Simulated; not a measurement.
# AlH5N with multiplicity 2: reaction (atom abstraction by a radical), part 2 of 3

Wanted: the energy profile along the reaction (atom abstraction by a radical), from relaxed end points and a band of images. Meant to form: H2–N5; to break: Al1–H2. The start is a guess near the saddle point, from which both ends are pulled out.

UKS B3LYP/cc-pVDZ. Earlier steps stand in the parts before.

## Step 6: The output, continued: pulled along the bonds that form and break, towards end B

Output, continued:

```text
630 factors; integrals over basis functions are off by at most 3.0e-4 eV
mean field -8167.14310267 eV, -300.1369731348 hartree, gradient 2.5e-5 eV, S^2 0.751701; 0 other end points of the search recorded, 0 dependent functions left out
the calculation of the forces begins
reference -8167.14336939 eV, -300.1369829364 hartree; 13, 12 occupied and 44, 45 virtual orbitals, 630 factors
relax step  14: F+E_penalty+E_count = -8167.14310267 eV  Δ(F+E_penalty+E_count) = -3.353e-2 eV  max|allowed force component| = 1.297e0 eV/Å  E_restraint = 0.00255790 eV  max|allowed force component, restraints' pulls added| = 1.510e0 eV/Å  Δτ_max = 0.1953 Å  (27 SCF iters, accepted)
  distance H 1 - N 4 = 1.0711 Å
  distance Al 0 - H 1 = 2.7669 Å
these checks for a lower state are left out or cut short: starts, cluster_reference, orbital_swaps, neighbouring_geometries, increment
630 factors; integrals over basis functions are off by at most 3.0e-4 eV
mean field -8167.25246307 eV, -300.1409920554 hartree, gradient 1.8e-5 eV, S^2 0.751547; 0 other end points of the search recorded, 0 dependent functions left out
the calculation of the forces begins
reference -8167.25272884 eV, -300.1410018222 hartree; 13, 12 occupied and 44, 45 virtual orbitals, 630 factors
relax step  15: F+E_penalty+E_count = -8167.25246307 eV  Δ(F+E_penalty+E_count) = -1.094e-1 eV  max|allowed force component| = 1.340e0 eV/Å  E_restraint = 0.00193721 eV  max|allowed force component, restraints' pulls added| = 1.500e0 eV/Å  Δτ_max = 0.1948 Å  (28 SCF iters, accepted)
  distance H 1 - N 4 = 1.0673 Å
  distance Al 0 - H 1 = 2.7687 Å
these checks for a lower state are left out or cut short: starts, cluster_reference, orbital_swaps, neighbouring_geometries, increment
630 factors; integrals over basis functions are off by at most 2.7e-4 eV
mean field evaluation 128: about -8167.3859 eV, gradient 3.5e-3 eV
mean field -8167.38587261 eV, -300.1458947655 hartree, gradient 1.3e-5 eV, S^2 0.751491; 0 other end points of the search recorded, 0 dependent functions left out
the calculation of the forces begins
reference -8167.38613307 eV, -300.1459043372 hartree; 13, 12 occupied and 44, 45 virtual orbitals, 630 factors
relax step  16: F+E_penalty+E_count = -8167.38587261 eV  Δ(F+E_penalty+E_count) = -1.334e-1 eV  max|allowed force component| = 1.326e0 eV/Å  E_restraint = 0.00079286 eV  max|allowed force component, restraints' pulls added| = 1.439e0 eV/Å  Δτ_max = 0.1998 Å  (27 SCF iters, accepted)
  distance H 1 - N 4 = 1.0650 Å
  distance Al 0 - H 1 = 2.7653 Å
these checks for a lower state are left out or cut short: starts, cluster_reference, orbital_swaps, neighbouring_geometries, increment
630 factors; integrals over basis functions are off by at most 3.1e-4 eV
mean field -8167.63241744 eV, -300.1549551207 hartree, gradient 1.7e-5 eV, S^2 0.751296; 0 other end points of the search recorded, 0 dependent functions left out
the calculation of the forces begins
reference -8167.63266951 eV, -300.1549643842 hartree; 13, 12 occupied and 44, 45 virtual orbitals, 630 factors
relax step  17: F+E_penalty+E_count = -8167.63241744 eV  Δ(F+E_penalty+E_count) = -2.465e-1 eV  max|allowed force component| = 1.191e0 eV/Å  E_restraint = 0.00108847 eV  max|allowed force component, restraints' pulls added| = 1.391e0 eV/Å  Δτ_max = 0.1918 Å  (27 SCF iters, accepted)
  distance H 1 - N 4 = 1.0678 Å
  distance Al 0 - H 1 = 2.7634 Å
these checks for a lower state are left out or cut short: starts, cluster_reference, orbital_swaps, neighbouring_geometries, increment
630 factors; integrals over basis functions are off by at most 2.6e-4 eV
mean field -8167.82133189 eV, -300.1618975988 hartree, gradient 7.5e-6 eV, S^2 0.751243; 0 other end points of the search recorded, 0 dependent functions left out
the calculation of the forces begins
reference -8167.82158033 eV, -300.1619067287 hartree; 13, 12 occupied and 44, 45 virtual orbitals, 630 factors
relax step  18: F+E_penalty+E_count = -8167.82133189 eV  Δ(F+E_penalty+E_count) = -1.889e-1 eV  max|allowed force component| = 1.042e0 eV/Å  E_restraint = 0.00008354 eV  max|allowed force component, restraints' pulls added| = 1.032e0 eV/Å  Δτ_max = 0.2000 Å  (27 SCF iters, accepted)
  distance H 1 - N 4 = 1.0595 Å
  distance Al 0 - H 1 = 2.7623 Å
these checks for a lower state are left out or cut short: starts, cluster_reference, orbital_swaps, neighbouring_geometries, increment
630 factors; integrals over basis functions are off by at most 2.3e-4 eV
mean field -8168.04808337 eV, -300.1702305620 hartree, gradient 2.5e-5 eV, S^2 0.751020; 0 other end points of the search recorded, 0 dependent functions left out
the calculation of the forces begins
reference -8168.04832499 eV, -300.1702394413 hartree; 13, 12 occupied and 44, 45 virtual orbitals, 630 factors
relax step  19: F+E_penalty+E_count = -8168.04808337 eV  Δ(F+E_penalty+E_count) = -2.268e-1 eV  max|allowed force component| = 9.547e-1 eV/Å  E_restraint = 0.00041100 eV  max|allowed force component, restraints' pulls added| = 8.825e-1 eV/Å  Δτ_max = 0.1957 Å  (28 SCF iters, accepted)
  distance H 1 - N 4 = 1.0579 Å
  distance Al 0 - H 1 = 2.7552 Å
these checks for a lower state are left out or cut short: starts, cluster_reference, orbital_swaps, neighbouring_geometries, increment
630 factors; integrals over basis functions are off by at most 2.6e-4 eV
mean field -8168.19432436 eV, -300.1756048194 hartree, gradient 1.1e-5 eV, S^2 0.750999; 0 other end points of the search recorded, 0 dependent functions left out
the calculation of the forces begins
reference -8168.19456360 eV, -300.1756136111 hartree; 13, 12 occupied and 44, 45 virtual orbitals, 630 factors
relax step  20: F+E_penalty+E_count = -8168.19432436 eV  Δ(F+E_penalty+E_count) = -1.462e-1 eV  max|allowed force component| = 8.644e-1 eV/Å  E_restraint = 0.00194050 eV  max|allowed force component, restraints' pulls added| = 7.992e-1 eV/Å  Δτ_max = 0.1922 Å  (28 SCF iters, accepted)
  distance H 1 - N 4 = 1.0578 Å
  distance Al 0 - H 1 = 2.7488 Å
these checks for a lower state are left out or cut short: starts, cluster_reference, orbital_swaps, neighbouring_geometries, increment
630 factors; integrals over basis functions are off by at most 2.8e-4 eV
mean field evaluation 160: about -8168.0702 eV, gradient 4.7e0 eV
mean field -8168.25768584 eV, -300.1779333108 hartree, gradient 2.5e-5 eV, S^2 0.750959; 0 other end points of the search recorded, 0 dependent functions left out
the calculation of the forces begins
reference -8168.25792162 eV, -300.1779419754 hartree; 13, 12 occupied and 44, 45 virtual orbitals, 630 factors
relax step  21: F+E_penalty+E_count = -8168.25768584 eV  Δ(F+E_penalty+E_count) = -6.336e-2 eV  max|allowed force component| = 4.138e-1 eV/Å  E_restraint = 0.00716503 eV  max|allowed force component, restraints' pulls added| = 3.632e-1 eV/Å  Δτ_max = 0.1934 Å  (27 SCF iters, accepted)
  distance H 1 - N 4 = 1.0382 Å
  distance Al 0 - H 1 = 2.7588 Å
these checks for a lower state are left out or cut short: starts, cluster_reference, orbital_swaps, neighbouring_geometries, increment
630 factors; integrals over basis functions are off by at most 2.9e-4 eV
mean field -8168.26464570 eV, -300.1781890807 hartree, gradient 5.6e-6 eV, S^2 0.751004; 0 other end points of the search recorded, 0 dependent functions left out
the calculation of the forces begins
reference -8168.26487968 eV, -300.1781976794 hartree; 13, 12 occupied and 44, 45 virtual orbitals, 630 factors
relax step  22: F+E_penalty+E_count = -8168.26464570 eV  Δ(F+E_penalty+E_count) = -6.960e-3 eV  max|allowed force component| = 4.504e-1 eV/Å  E_restraint = 0.00671858 eV  max|allowed force component, restraints' pulls added| = 1.494e-1 eV/Å  Δτ_max = 0.1015 Å  (28 SCF iters, accepted)
  distance H 1 - N 4 = 1.0388 Å
  distance Al 0 - H 1 = 2.7595 Å
630 factors; integrals over basis functions are off by at most 2.9e-4 eV
mean field -8168.26464570 eV, -300.1781890807 hartree, gradient 5.6e-6 eV, S^2 0.751004; 1 other end points of the search recorded, 0 dependent functions left out
the calculation of the forces begins
reference -8168.26487968 eV, -300.1781976794 hartree; 13, 12 occupied and 44, 45 virtual orbitals, 630 factors
Total energy: -8168.26487968 eV, -300.1781976794 hartree
Atom 0 at     0.071254     0.427272     0.230606 Å, force    -0.029300    -0.083636     0.164813 eV/Å
Atom 1 at    -0.791819     0.674646     2.839921 Å, force     0.450393    -0.288031    -0.303086 eV/Å
Atom 2 at     1.443024    -0.404801     0.051985 Å, force     0.028904     0.011461    -0.050475 eV/Å
Atom 3 at    -1.302712    -0.364385    -0.078784 Å, force    -0.016302     0.031497    -0.062731 eV/Å
Atom 4 at    -0.036417     0.142688     2.364964 Å, force    -0.424679     0.289207     0.277219 eV/Å
Atom 5 at    -0.219435    -0.846381     2.561917 Å, force    -0.014837    -0.018556    -0.019268 eV/Å
Atom 6 at     0.836104     0.370961     2.849391 Å, force     0.005821     0.058058    -0.006472 eV/Å
Dipole moment:    -0.055769    -0.035134     1.117914 e Å
```

Run time: 43 s. Hardware: 1 thread of Intel Xeon Platinum 8375C at 2.90GHz (Ice Lake), shared host; peak memory 0.15 GiB.

Relaxation path:

| step | energy from step 1 (eV) | largest force component (eV/Å) |
| --- | --- | --- |
| 1 | 0.0000 | 3.2074 |
| 2 | -0.7003 | 3.6530 |
| 3 | -0.9821 | 2.7806 |
| 4 | -1.2554 | 1.5793 |
| 5 | -1.4101 | 1.0293 |
| 6 | -1.5526 | 1.8484 |
| 7 | -1.7146 | 0.9771 |
| 8 | -1.7390 | 0.7309 |
| 9 | -1.7503 | 0.5560 |
| 10x | -1.7361 | 1.2836 |
| 11 | -1.7567 | 0.6691 |
| 12 | -1.7678 | 0.7429 |
| 13 | -1.7873 | 0.9265 |
| 14 | -1.8208 | 1.2968 |
| 15 | -1.9302 | 1.3404 |
| 16 | -2.0636 | 1.3258 |
| 17 | -2.3101 | 1.1906 |
| 18 | -2.4991 | 1.0422 |
| 19 | -2.7258 | 0.9547 |
| 20 | -2.8720 | 0.8644 |
| 21 | -2.9354 | 0.4138 |
| 22 | -2.9424 | 0.4504 |

Step 1 is the start. 1 step was tried and not accepted (10; marked x where the table lists them). Energies and forces in the table leave out the springs, which the log lists apart; the run stops on the force with the springs' pull added.

After: Bond lengths: Al1–H3 1.614 Å, Al1–H4 1.616 Å, Al1–N5 2.156 Å, H2–N5 1.039 Å, N5–H6 1.025 Å, N5–H7 1.024 Å. Angles: H3–Al1–H4 116.7°, H3–Al1–N5 94.8°, H4–Al1–N5 94.7°, Al1–N5–H2 114.9°, Al1–N5–H6 109.1°, Al1–N5–H7 113.4°, H2–N5–H6 106.0°, H2–N5–H7 106.8°, H6–N5–H7 106.0°.

Pairs that crossed the distance rule for bonds on the way: came closer Al1–N5, H2–N5; moved apart Al1–H2.

## Step 7: Relaxing end B

It starts where the restrained run ended.

input.yaml

```yaml
crystal:
  periodic: [false, false, false]
  atoms:
    - { symbol: Al, position_ang: [0.071254, 0.427272, 0.230606] }
    - { symbol: H, position_ang: [-0.791819, 0.674646, 2.839921] }
    - { symbol: H, position_ang: [1.443024, -0.404801, 0.051985] }
    - { symbol: H, position_ang: [-1.302712, -0.364385, -0.078784] }
    - { symbol: "N", position_ang: [-0.036417, 0.142688, 2.364964] }
    - { symbol: H, position_ang: [-0.219435, -0.846381, 2.561917] }
    - { symbol: H, position_ang: [0.836104, 0.370961, 2.849391] }
magnetization:
  spin_polarized: true
  initial_magnetization: 1
basis:
  gaussian: { orbitals: cc-pVDZ }
hamiltonian:
  xc: b3lyp
relax:
  f_tol: 0.03
  max_steps: 50
```

Started as:

```console
> dft run input.yaml --threads 1 --pin off --max-ram 2048MiB --backend cpu --events-out ev --progress --plain --runs-dir out
```

What it wrote:

```text
Warning: RAYON_NUM_THREADS=1 ignored (pool sized by the plan → 1); use --threads N
[... 8 set-up lines as earlier in the session ...]
625 factors; integrals over basis functions are off by at most 2.5e-4 eV
mean field evaluation 1: about -8163.8914 eV, gradient 3.2e1 eV
mean field evaluation 2: about -8160.2571 eV, gradient 4.3e1 eV
mean field evaluation 4: about -8168.2494 eV, gradient 4.2e-1 eV
mean field evaluation 8: about -8168.2646 eV, gradient 2.7e-2 eV
mean field evaluation 16: about -8168.2647 eV, gradient 1.8e-5 eV
mean field -8168.26465534 eV, -300.1781894351 hartree, gradient 1.8e-5 eV, S^2 0.751004; 0 other end points of the search recorded, 0 dependent functions left out
the calculation of the forces begins
reference -8168.26488908 eV, -300.1781980248 hartree; 13, 12 occupied and 44, 45 virtual orbitals, 625 factors
relax step   1: F+E_penalty+E_count = -8168.26465534 eV  Δ(F+E_penalty+E_count) = +0.000e0 eV  max|allowed force component| = 4.504e-1 eV/Å  Δτ_max = 0.0000 Å  (26 SCF iters, accepted)
these checks for a lower state are left out or cut short: starts, cluster_reference, orbital_swaps, neighbouring_geometries, increment
625 factors; integrals over basis functions are off by at most 2.5e-4 eV
mean field -8168.27338890 eV, -300.1785103876 hartree, gradient 1.2e-5 eV, S^2 0.750976; 0 other end points of the search recorded, 0 dependent functions left out
the calculation of the forces begins
reference -8168.27362276 eV, -300.1785189818 hartree; 13, 12 occupied and 44, 45 virtual orbitals, 625 factors
relax step   2: F+E_penalty+E_count = -8168.27338890 eV  Δ(F+E_penalty+E_count) = -8.734e-3 eV  max|allowed force component| = 1.341e-1 eV/Å  Δτ_max = 0.0462 Å  (28 SCF iters, accepted)
these checks for a lower state are left out or cut short: starts, cluster_reference, orbital_swaps, neighbouring_geometries, increment
625 factors; integrals over basis functions are off by at most 2.4e-4 eV
mean field -8168.27569698 eV, -300.1785952080 hartree, gradient 1.0e-5 eV, S^2 0.750979; 0 other end points of the search recorded, 0 dependent functions left out
the calculation of the forces begins
reference -8168.27593065 eV, -300.1786037950 hartree; 13, 12 occupied and 44, 45 virtual orbitals, 625 factors
relax step   3: F+E_penalty+E_count = -8168.27569698 eV  Δ(F+E_penalty+E_count) = -2.308e-3 eV  max|allowed force component| = 6.196e-2 eV/Å  Δτ_max = 0.0190 Å  (29 SCF iters, accepted)
these checks for a lower state are left out or cut short: starts, cluster_reference, orbital_swaps, neighbouring_geometries, increment
625 factors; integrals over basis functions are off by at most 2.4e-4 eV
mean field evaluation 32: about -8168.2749 eV, gradient 4.0e-1 eV
mean field -8168.27613470 eV, -300.1786112939 hartree, gradient 1.5e-5 eV, S^2 0.750978; 0 other end points of the search recorded, 0 dependent functions left out
the calculation of the forces begins
reference -8168.27636834 eV, -300.1786198798 hartree; 13, 12 occupied and 44, 45 virtual orbitals, 625 factors
relax step   4: F+E_penalty+E_count = -8168.27613470 eV  Δ(F+E_penalty+E_count) = -4.377e-4 eV  max|allowed force component| = 3.550e-2 eV/Å  Δτ_max = 0.0125 Å  (23 SCF iters, accepted)
these checks for a lower state are left out or cut short: starts, cluster_reference, orbital_swaps, neighbouring_geometries, increment
625 factors; integrals over basis functions are off by at most 2.4e-4 eV
mean field -8168.27664132 eV, -300.1786299116 hartree, gradient 9.7e-6 eV, S^2 0.750976; 0 other end points of the search recorded, 0 dependent functions left out
the calculation of the forces begins
reference -8168.27687494 eV, -300.1786384971 hartree; 13, 12 occupied and 44, 45 virtual orbitals, 625 factors
relax step   5: F+E_penalty+E_count = -8168.27664132 eV  Δ(F+E_penalty+E_count) = -5.066e-4 eV  max|allowed force component| = 3.035e-3 eV/Å  Δτ_max = 0.0284 Å  (28 SCF iters, accepted)
these checks for a lower state are left out or cut short: starts, cluster_reference, orbital_swaps, neighbouring_geometries, increment
625 factors; integrals over basis functions are off by at most 2.5e-4 eV
mean field -8168.27680097 eV, -300.1786357788 hartree, gradient 9.5e-6 eV, S^2 0.750977; 0 other end points of the search recorded, 0 dependent functions left out
the calculation of the forces begins
reference -8168.27703460 eV, -300.1786443647 hartree; 13, 12 occupied and 44, 45 virtual orbitals, 625 factors
relax step   6: F+E_penalty+E_count = -8168.27680097 eV  Δ(F+E_penalty+E_count) = -1.597e-4 eV  max|allowed force component| = 4.558e-2 eV/Å  Δτ_max = 0.0431 Å  (28 SCF iters, accepted)
these checks for a lower state are left out or cut short: starts, cluster_reference, orbital_swaps, neighbouring_geometries, increment
625 factors; integrals over basis functions are off by at most 2.5e-4 eV
mean field -8168.27688055 eV, -300.1786387032 hartree, gradient 1.3e-5 eV, S^2 0.750976; 0 other end points of the search recorded, 0 dependent functions left out
the calculation of the forces begins
reference -8168.27711417 eV, -300.1786472886 hartree; 13, 12 occupied and 44, 45 virtual orbitals, 625 factors
relax step   7: F+E_penalty+E_count = -8168.27688055 eV  Δ(F+E_penalty+E_count) = -7.958e-5 eV  max|allowed force component| = 1.435e-2 eV/Å  Δτ_max = 0.0081 Å  (22 SCF iters, accepted)
625 factors; integrals over basis functions are off by at most 2.5e-4 eV
mean field evaluation 64: about -8168.2750 eV, gradient 4.2e-1 eV
mean field -8168.27688055 eV, -300.1786387032 hartree, gradient 1.3e-5 eV, S^2 0.750976; 1 other end points of the search recorded, 0 dependent functions left out
the calculation of the forces begins
reference -8168.27711417 eV, -300.1786472886 hartree; 13, 12 occupied and 44, 45 virtual orbitals, 625 factors
Total energy: -8168.27711417 eV, -300.1786472886 hartree
Atom 0 at     0.093351     0.409490     0.262227 Å, force    -0.002024    -0.004675    -0.004870 eV/Å
Atom 1 at    -0.835479     0.606525     2.791604 Å, force     0.014347    -0.010809    -0.006704 eV/Å
Atom 2 at     1.421961    -0.475791     0.019364 Å, force     0.000681     0.002239     0.003326 eV/Å
Atom 3 at    -1.324363    -0.267165    -0.112467 Å, force    -0.000081     0.003483     0.001929 eV/Å
Atom 4 at    -0.030696     0.126775     2.377892 Å, force    -0.003529     0.006497     0.009513 eV/Å
Atom 5 at    -0.126483    -0.866652     2.613421 Å, force     0.000879     0.008635     0.000518 eV/Å
Atom 6 at     0.801708     0.466819     2.867959 Å, force    -0.010273    -0.005371    -0.003713 eV/Å
Dipole moment:    -0.059139    -0.050009     1.144814 e Å
```

It took 16 s on 1 thread of Intel Xeon Platinum 8375C at 2.90GHz (Ice Lake), shared host; peak memory 0.15 GiB.

Step by step:

```
step  energy from step 1 (eV)  largest force component (eV/Å)
   1                   0.0000                          0.4504
   2                  -0.0087                          0.1341
   3                  -0.0110                          0.0620
   4                  -0.0115                          0.0355
   5                  -0.0120                          0.0030
   6                  -0.0121                          0.0456
   7                  -0.0122                          0.0143
```

Step 1 is the start.

After: Bond lengths: Al1–H3 1.615 Å, Al1–H4 1.615 Å, Al1–N5 2.138 Å, H2–N5 1.024 Å, N5–H6 1.025 Å, N5–H7 1.024 Å. Angles: H3–Al1–H4 117.2°, H3–Al1–N5 97.1°, H4–Al1–N5 97.1°, Al1–N5–H2 112.5°, Al1–N5–H6 111.1°, Al1–N5–H7 112.5°, H2–N5–H6 106.7°, H2–N5–H7 106.8°, H6–N5–H7 106.7°.

(Continued in part 3 of 3.)
